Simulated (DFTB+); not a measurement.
# C4H3N (SMILES C#CC1C=N1): DFTB2

Aim: the energy change on altering one bond length of C4H3N at DFTB2, from 2 runs. 

The results are computed with DFTB+ 25.1.

4 further runs of the same task are left out: 4 set aside as unsound or not needed.

**1. Starting point**

C4H3N: 8 atoms, total charge 0, spin state singlet. SMILES: `C#CC1C=N1`. The shape is that of a GFN2-xTB optimisation.

Bond lengths: C1–C2 1.199 Å, C2–C3 1.428 Å, C3–C4 1.460 Å, C3–N5 1.514 Å, C4–N5 1.248 Å, C1–H6 1.049 Å, C3–H7 1.086 Å, C4–H8 1.063 Å. Some angles: C1–C2–C3 179.4°, C2–C3–C4 120.7°, C2–C3–N5 118.9°, C4–C3–N5 49.6°, C3–C4–N5 67.5°, C3–N5–C4 62.9°, C2–C1–H6 179.3°, C2–C3–H7 115.5°, C4–C3–H7 119.5°, N5–C3–H7 116.3°.

**2. Energy and forces at DFTB2**

input.xyz reads:

```xyz
8

C     -0.838920     1.748260     0.736050
C     -0.148550     0.847770     0.350090
C      0.662240    -0.231040    -0.116230
C      0.056870    -1.493010    -0.530860
N      0.409490    -0.790200    -1.500170
H     -1.433560     2.539750     1.081900
H      1.696470    -0.216960     0.215720
H     -0.404050    -2.404580    -0.236510
```

dftb_in.hsd reads:

```
# DFTB2 energy and gradient
Geometry = xyzFormat {
  <<< "input.xyz"
}

Hamiltonian = DFTB {
  SCC = Yes
  SlaterKosterFiles = Type2FileNames {
    Prefix = "slakos/"
    Separator = ""
    Suffix = ".spl"
    LowerCaseTypeName = Yes
  }
  MaxAngularMomentum = {
    C = "p"
    N = "p"
    H = "s"
  }
  SCCTolerance = 1e-08
  MaxSCCIterations = 300
  Filling = Fermi {
    Temperature [K] = 300
  }
  SpinPolarisation = Colinear {
    UnpairedElectrons = 0
  }
  SpinConstants = {
    ShellResolvedSpin = No
    C = -0.023
    N = -0.026
    H = -0.072
  }
}

Analysis = {
  PrintForces = Yes
}

Options = {
  WriteResultsTag = Yes
}

ParserOptions = {
  ParserVersion = 14
}
```

On the command line:

```
$ dftb+ > run.log
```

Standard output:

```text
|  DFTB+ development version (commit: a23bfb2)

Reading input file 'dftb_in.hsd'
Parser version: 14

--------------------------------------------------------------------------------
Reading SK-files:
./slakos/cc.spl
./slakos/cn.spl
./slakos/ch.spl
./slakos/nn.spl
./slakos/nh.spl
./slakos/hh.spl
Done.

Processed input in HSD format written to 'dftb_pin.hsd'

Starting initialization...
--------------------------------------------------------------------------------
OpenMP threads:              1
Chosen random seed:          373183638
Current stacksize:           unlimited
Mode:                        Static calculation
Self consistent charges:     Yes
SCC-tolerance:                 0.100000E-07
Max. scc iterations:                    300
Shell resolved Hubbard:      No
Spin polarisation:           Yes
Nr. of up electrons:            12.000000
Nr. of down electrons:          12.000000
Periodic boundaries:         No
Electronic solver:           Relatively robust
Mixer:                       Broyden mixer
Mixing parameter:                  0.200000
Nr. of chrg. vec. in memory:            300
Max. SCC-cycles:                        300
Electronic temperature:              0.950045E-03 H      0.258520E-01 eV
Initial charges:             Set automatically (system chrg:   0.000E+00)
Included shells:             C:  s, p
                             N:  s, p
                             H:  s
Spin coupling constants:     C   1(s)-1(s):  -0.230000E-01
                             C   1(s)-2(p):  -0.230000E-01
                             C   2(p)-1(s):  -0.230000E-01
                             C   2(p)-2(p):  -0.230000E-01
                             N   1(s)-1(s):  -0.260000E-01
                             N   1(s)-2(p):  -0.260000E-01
                             N   2(p)-1(s):  -0.260000E-01
                             N   2(p)-2(p):  -0.260000E-01
                             H   1(s)-1(s):  -0.720000E-01
Extra options:
                             Mulliken analysis
                             Force calculation
Force type                   original

--------------------------------------------------------------------------------

***  Geometry step: 0

 iSCC Total electronic   Diff electronic      SCC error
    1   -0.10713856E+02    0.00000000E+00    0.52826839E+00
    2   -0.10693737E+02   -0.10713856E+02    0.35611852E+00
    3   -0.10724977E+02    0.20118864E-01    0.17357073E+00
    4   -0.10735322E+02   -0.31239622E-01    0.14473054E-01
    5   -0.10735410E+02   -0.10344659E-01    0.32208621E-02
    6   -0.10735414E+02   -0.88013184E-04    0.14278357E-02
    7   -0.10735414E+02   -0.37778355E-05    0.10353335E-03
    8   -0.10735414E+02   -0.56694056E-06    0.40788326E-04
    9   -0.10735414E+02   -0.62075536E-08    0.95612297E-05
   10   -0.10735414E+02   -0.66692429E-09    0.37271368E-05
   11   -0.10735414E+02   -0.52160942E-10    0.54435873E-06
   12   -0.10735414E+02   -0.17656987E-11    0.29261473E-06
   13   -0.10735414E+02   -0.62172489E-13    0.34565023E-08

Total Energy:                      -10.1801192833 H         -277.0151 eV
Extrapolated to 0K:                -10.1801192833 H         -277.0151 eV
Total Mermin free energy:          -10.1801192833 H         -277.0151 eV
Force related energy:              -10.1801192833 H         -277.0151 eV

--------------------------------------------------------------------------------
--------------------------------------------------------------------------------
SCC                                    +       0.01 ( 81.3%)       0.02 ( 89.5%)
--------------------------------------------------------------------------------
Missing                                +       0.00 ( 18.7%)       0.00 ( 10.5%)
Total                                  =       0.01 (100.0%)       0.02 (100.0%)
--------------------------------------------------------------------------------
```

detailed.out:

```text
Fermi distribution function

Calculation with static geometry

********************************************************************************
 iSCC Total electronic   Diff electronic      SCC error
   13   -0.10735414E+02   -0.62172489E-13    0.34565023E-08
********************************************************************************

 Total charge:    -0.00000000

 Atomic gross charges (e)
 Atom           Charge
    1      -0.23310088
    2      -0.04257292
    3       0.06062808
    4       0.03957807
    5      -0.18031504
    6       0.16501950
    7       0.06102348
    8       0.12973971

Nr. of electrons (up):     12.00000000
Atom populations (up)
 Atom       Population
    1       2.11655044
    2       2.02128646
    3       1.96968596
    4       1.98021096
    5       2.59015752
    6       0.41749025
    7       0.46948826
    8       0.43513014

l-shell populations (up)
 Atom Sh.   l       Population
    1   1   0       0.62313273
    1   2   1       1.49341771
    2   1   0       0.59597678
    2   2   1       1.42530968
    3   1   0       0.56858427
    3   2   1       1.40110169
    4   1   0       0.60000742
    4   2   1       1.38020355
    5   1   0       0.80536793
    5   2   1       1.78478959
    6   1   0       0.41749025
    7   1   0       0.46948826
    8   1   0       0.43513014

Orbital populations (up)
 Atom Sh.   l   m       Population  Label
    1   1   0   0       0.62313273  s
    1   2   1  -1       0.48625374  p_y
    1   2   1   0       0.51277448  p_z
    1   2   1   1       0.49438949  p_x
    2   1   0   0       0.59597678  s
    2   2   1  -1       0.46150270  p_y
    2   2   1   0       0.48934946  p_z
    2   2   1   1       0.47445752  p_x
    3   1   0   0       0.56858427  s
    3   2   1  -1       0.45738881  p_y
    3   2   1   0       0.47988565  p_z
    3   2   1   1       0.46382723  p_x
    4   1   0   0       0.60000742  s
    4   2   1  -1       0.42605991  p_y
    4   2   1   0       0.51198667  p_z
    4   2   1   1       0.44215696  p_x
    5   1   0   0       0.80536793  s
    5   2   1  -1       0.57612318  p_y
    5   2   1   0       0.65710277  p_z
    5   2   1   1       0.55156364  p_x
    6   1   0   0       0.41749025  s
    7   1   0   0       0.46948826  s
    8   1   0   0       0.43513014  s

Nr. of electrons (down):     12.00000000
Atom populations (down)
 Atom       Population
    1       2.11655044
    2       2.02128646
    3       1.96968596
    4       1.98021096
    5       2.59015752
    6       0.41749025
    7       0.46948826
    8       0.43513014

l-shell populations (down)
 Atom Sh.   l       Population
    1   1   0       0.62313273
    1   2   1       1.49341771
    2   1   0       0.59597678
    2   2   1       1.42530968
    3   1   0       0.56858427
    3   2   1       1.40110169
    4   1   0       0.60000742
    4   2   1       1.38020355
    5   1   0       0.80536793
    5   2   1       1.78478959
    6   1   0       0.41749025
    7   1   0       0.46948826
    8   1   0       0.43513014

Orbital populations (down)
 Atom Sh.   l   m       Population  Label
    1   1   0   0       0.62313273  s
    1   2   1  -1       0.48625374  p_y
    1   2   1   0       0.51277448  p_z
    1   2   1   1       0.49438949  p_x
    2   1   0   0       0.59597678  s
    2   2   1  -1       0.46150270  p_y
    2   2   1   0       0.48934946  p_z
    2   2   1   1       0.47445752  p_x
    3   1   0   0       0.56858427  s
    3   2   1  -1       0.45738881  p_y
    3   2   1   0       0.47988565  p_z
    3   2   1   1       0.46382723  p_x
    4   1   0   0       0.60000742  s
    4   2   1  -1       0.42605991  p_y
    4   2   1   0       0.51198667  p_z
    4   2   1   1       0.44215696  p_x
    5   1   0   0       0.80536793  s
    5   2   1  -1       0.57612318  p_y
    5   2   1   0       0.65710277  p_z
    5   2   1   1       0.55156364  p_x
    6   1   0   0       0.41749025  s
    7   1   0   0       0.46948826  s
    8   1   0   0       0.43513014  s

Spin  up
Fermi level:                        -0.1450595569 H           -3.9473 eV
Band energy:                        -5.1743711435 H         -140.8018 eV
TS:                                  0.0000000000 H            0.0000 eV
Band free energy (E-TS):            -5.1743711435 H         -140.8018 eV
Extrapolated E(0K):                 -5.1743711435 H         -140.8018 eV
Input / Output electrons (up):     12.0000000000     12.0000000000

Spin  down
Fermi level:                        -0.1450595569 H           -3.9473 eV
Band energy:                        -5.1743711435 H         -140.8018 eV
TS:                                  0.0000000000 H            0.0000 eV
Band free energy (E-TS):            -5.1743711435 H         -140.8018 eV
Extrapolated E(0K):                 -5.1743711435 H         -140.8018 eV
Input / Output electrons (down):     12.0000000000     12.0000000000

Energy H0:                         -10.7462903043 H         -292.4214 eV
Energy SCC:                          0.0108761976 H            0.2960 eV
Energy SPIN:                         0.0000000000 H            0.0000 eV
Total Electronic energy:           -10.7354141067 H         -292.1255 eV
Repulsive energy:                    0.5552948234 H           15.1103 eV
Total energy:                      -10.1801192833 H         -277.0151 eV
Extrapolated to 0:                 -10.1801192833 H         -277.0151 eV
Total Mermin free energy:          -10.1801192833 H         -277.0151 eV
Force related energy:              -10.1801192833 H         -277.0151 eV

Non-constrained calculation

SCC converged

Total Forces
    1     -0.000903565227      0.001762448809      0.001596431660
    2     -0.001807026251     -0.000312223216     -0.004006023876
    3      0.008783152012      0.003066738236      0.003939246814
    4     -0.004451645185     -0.010288625417      0.019939068375
    5      0.005048848568      0.012719090087     -0.031689486037
    6     -0.011107007414      0.014855985427      0.006428621254
    7      0.014728546775     -0.000893624765      0.003233084669
    8     -0.010291303279     -0.020909789161      0.000559057140

Maximal derivative component:        0.316895E-01 au

Dipole moment:   -0.02838567   -0.52974104    0.41003575 au
Dipole moment:   -0.07214919   -1.34646753    1.04220700 Debye
```

It took 0.06 s on 1 thread of AMD EPYC 9R45 (Zen 5), shared host.

[end of part 1 of 2]
